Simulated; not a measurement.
The input, for the program:

```yaml
crystal:
  periodic: [false, false, false]
  atoms:
    - {symbol: N, position_ang: [-0.043426, -0.069497, 0.663614]}
    - {symbol: C, position_ang: [0.130898, 0.039569, -0.755355]}
    - {symbol: H, position_ang: [-0.296689, 0.755998, 1.221633]}
    - {symbol: H, position_ang: [-0.659648, -0.261748, -1.442575]}
basis:
  gaussian: {orbitals: cc-pVDZ}
magnetization: {spin_polarized: true, initial_magnetization: 3}
correlation: {method: ccsd_t, electrons: outside_noble_gas}
output: {forces: true}
```

```sh
$ dft run in.yaml --threads 1 --pin off --events-out ev --progress --plain --max-ram 2393MiB
```

The program prints:

```
359 factors; integrals over basis functions are off by at most 9.6e-4 eV
mean field evaluation 1: about -2537.6912 eV, gradient 1.2e1 eV
mean field evaluation 2: about -2537.6922 eV, gradient 1.2e1 eV
mean field evaluation 4: about -2539.0917 eV, gradient 1.7e0 eV
mean field evaluation 8: about -2539.2148 eV, gradient 3.5e-1 eV
mean field evaluation 16: about -2537.6923 eV, gradient 1.2e1 eV
mean field evaluation 32: about -2538.2735 eV, gradient 2.4e0 eV
mean field -2539.23534843 eV, -93.3151778993 hartree, gradient 3.7e-6 eV, S^2 3.763498; 4 other end points of the search recorded, 0 dependent functions left out
determinant -2539.23534843 eV, -93.3151778993 hartree, with singles and doubles -2545.96566363 eV, -93.5625124210 hartree
determinant -2537.96155060 eV, -93.2683666926 hartree, with singles and doubles -2544.77529426 eV, -93.5187671535 hartree
2 core orbitals not correlated: weight in the atoms' cores, before any rotation towards them, 1.000 or more for the frozen orbitals, at most 0.000 for the correlated occupied ones
reference -2539.23534843 eV, -93.3151778993 hartree; 7, 4 occupied and 29, 32 virtual orbitals, 359 factors
second order -5.87893070 eV of doubles, -0.00000000 eV of singles
cycle   1  -6.73034448 eV  change   -2.9e-5 eV  update   2.1e-3
cycle   2  -6.73109845 eV  change   -7.5e-4 eV  update   1.9e-3
cycle   3  -6.73078397 eV  change    3.1e-4 eV  update   1.3e-3
cycle   4  -6.73143852 eV  change   -6.5e-4 eV  update   8.3e-4
cycle   5  -6.73240914 eV  change   -9.7e-4 eV  update   3.2e-4
cycle   6  -6.73225914 eV  change    1.5e-4 eV  update   1.4e-4
cycle   7  -6.73199450 eV  change    2.6e-4 eV  update   6.1e-5
cycle   8  -6.73198425 eV  change    1.0e-5 eV  update   1.7e-5
cycle   9  -6.73199401 eV  change   -9.8e-6 eV  update   8.6e-6
cycle  10  -6.73199811 eV  change   -4.1e-6 eV  update   3.6e-6
cycle  11  -6.73199703 eV  change    1.1e-6 eV  update   1.8e-6
cycle  12  -6.73199675 eV  change    2.8e-7 eV  update   5.4e-7
perturbative correction -0.15411521 eV, -0.0056636294 hartree
the calculation of the forces begins
Total energy: -2546.12146039 eV, -93.5682378461 hartree
Atom 0 at    -0.043426    -0.069497     0.663614 Å, force     0.111447    -1.289248     0.819054 eV/Å
Atom 1 at     0.130898     0.039569    -0.755355 Å, force     0.375781     0.752431    -0.068344 eV/Å
Atom 2 at    -0.296689     0.755998     1.221633 Å, force    -0.078266     0.701543    -0.457999 eV/Å
Atom 3 at    -0.659648    -0.261748    -1.442575 Å, force    -0.408962    -0.164726    -0.292711 eV/Å
Dipole moment:    -0.142497     0.220996     0.046067 e Å
```

Forces (eV/Å):
```
N    0.111 -1.289  0.819
C    0.376  0.752 -0.068
H   -0.078  0.702 -0.458
H   -0.409 -0.165 -0.293
```

For the same geometry and basis UCCSDT(Q) lies 33.0 meV lower.

Ran on 1 thread of Arm Neoverse V1, shared host: 2.6 s wall, 0.16 GiB peak host memory.
